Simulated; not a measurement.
## Energy of Rh (space group No. 141) less that of fcc Rh, by level of theory

Rh in space group No. 141 is a hypothetical crystal here, with the β-Sn structure. No measured value is used here.

Question: Put these levels in order of the energy of Rh (space group No. 141) less that of fcc Rh that they give for Rh, smallest first: PBE, PBE-D3(BJ), PBEsol.

Answer: PBE (545 meV/atom), PBE-D3(BJ) (612 meV/atom), PBEsol (617 meV/atom)

Each level is taken at its own relaxed cell. The program's density-functional and Hartree–Fock values are scalar-relativistic unless marked +SOC, with PAW data made under PBE.
